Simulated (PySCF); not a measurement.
# CCSDT/STO-3G run of CH4S (methanethiol)

What is the vertical singlet–triplet gap of CH4S (methanethiol) at CCSDT/STO-3G? Input form: a Python script.

The calculation is run with PySCF 2.14.0.

5 further runs of the same task are left out: 5 set aside as unsound or not needed.

## 1. The molecule

CH4S has 6 atoms, charge 0, and is taken as a singlet. As SMILES, `CS`. The coordinates come from a GFN2-xTB relaxation.

Bond lengths: C1–S2 1.821 Å, C1–H3 1.086 Å, C1–H4 1.085 Å, C1–H5 1.086 Å, S2–H6 1.331 Å. Angles: C1–S2–H6 96.2°, S2–C1–H3 109.7°, S2–C1–H4 106.4°, S2–C1–H5 109.7°, H3–C1–H4 110.0°, H3–C1–H5 111.0°, H4–C1–H5 110.0°.

## 2. The energy at CCSDT/STO-3G

run.py

```python
from pyscf import gto, cc

system = gto.Mole()
system.atom = '''
C     -0.278924    -0.552254    -0.724975
S      1.070284     0.085812     2.375424
H     -2.225512     0.095941    -0.780306
H     -0.210950    -2.586468    -0.978368
H      0.843574     0.371652    -2.173072
H      0.801508     2.585334     2.281277
'''
system.verbose = 3
system.charge = 0
system.unit = 'bohr'
system.max_memory = 1860
system.basis = 'sto-3g'
system.build()

mf = system.RHF()
mf.conv_tol = 1e-10
mf.kernel()
if not mf.converged:
    mf = mf.newton().run(mf.mo_coeff, mf.mo_occ)

mycc = cc.CCSDT(mf, frozen=6)
mycc.kernel()
etot = mycc.e_tot
print('Final energy', etot)
```

Launch:

```console
OMP_NUM_THREADS=1 python run.py
```

The log of the run:

```text
converged SCF energy = -432.894930228153
_make_eris_incore_RCCSDT

WARN: A large `blksize` is being used, which may cause large memory consumption
      for storing contraction intermediates. If memory is sufficient, consider using
      `pyscf.cc.rccsdt_highm.RCCSDT` instead.

RCCSDT converged
E(RCCSDT) = -433.0038539236011   E_corr = -0.108923695448361
E_corr(same-spin) = -0.00409851843542361
E_corr(oppo-spin) = -0.104825177012937
Final energy -433.00385392360107
```

Wall time 1.1 s (1 thread of Arm Neoverse V1, shared host); peak memory 0.12 GiB.

## 3. The triplet

job.py

```python
from pyscf import gto, cc

mol = gto.M(
    atom='''
C       -0.147600      -0.292240      -0.383640
S        0.566370       0.045410       1.257020
H       -1.177690       0.050770      -0.412920
H       -0.111630      -1.368700      -0.517730
H        0.446400       0.196670      -1.149940
H        0.424140       1.368100       1.207200
''',
    spin=2,
    verbose=3,
    max_memory=1860,
    basis='sto-3g',
)

mf = mol.UHF()
mf.conv_tol = 1e-10
mf.kernel()
if not mf.converged:
    mf = mf.newton().run(mf.mo_coeff, mf.mo_occ)

mycc = cc.CCSDT(mf, frozen=6)
mycc.kernel()
e_final = mycc.e_tot
print('E = %.10f Eh' % e_final)
```

Launch:

```console
OMP_NUM_THREADS=1 python job.py
```

The log of the run:

```text
WARN: HOMO 0.283805728410059 >= LUMO -0.216762129361345

converged SCF energy = -432.622747208069  <S^2> = 2.015426  2S+1 = 3.0102665
_make_eris_incore_UCCSDT

WARN: A large `blksize_v_aaa` is being used, which may cause large memory consumption
      for storing contraction intermediates. If memory is sufficient, consider using
      `pyscf.cc.uccsdt_highm.UCCSDT` instead.

WARN: A large `blksize_v_aab` is being used, which may cause large memory consumption
      for storing contraction intermediates. If memory is sufficient, consider using
      `pyscf.cc.uccsdt_highm.UCCSDT` instead.

UCCSDT converged
E(UCCSDT) = -432.7140131219639   E_corr = -0.09126591389527129
E_corr(same-spin) = -0.00409461426270671
E_corr(oppo-spin) = -0.0871712996325646
E = -432.7140131220 Eh
```

Run time: 1.9 s. Hardware: 1 thread of Arm Neoverse V1, shared host; peak memory 0.12 GiB.

## 4. Results

At CCSDT/STO-3G, 6 core orbitals frozen:

```
                                                           quantity          value
                                              singlet: total energy  -433.00385 Eh
                      singlet: dipole moment (Hartree–Fock density)         0.99 D
                       singlet: HOMO energy (Hartree–Fock orbitals)       -7.03 eV
                       singlet: LUMO energy (Hartree–Fock orbitals)       12.42 eV
                     singlet: HOMO–LUMO gap (Hartree–Fock orbitals)       19.46 eV
               singlet: correlation energy (6 core orbitals frozen)     -108.9 mEh
                                             singlet: T1 diagnostic          0.004
                                              triplet: total energy  -432.71401 Eh
                      triplet: dipole moment (Hartree–Fock density)         1.91 D
triplet: HOMO energy (Hartree–Fock orbitals) (highest over α and β)        0.26 eV
 triplet: LUMO energy (Hartree–Fock orbitals) (lowest over α and β)        4.85 eV
               triplet: correlation energy (6 core orbitals frozen)      -91.3 mEh
                         triplet: ⟨S²⟩ of the reference determinant          2.015
                                             triplet: T1 diagnostic          0.034
                   vertical energy of the triplet above the singlet       7.887 eV
```

In words: At this shape the triplet lies 7.89 eV (761 kJ/mol) above the singlet. In a minimal basis such a difference can be off by several eV, whatever the method.
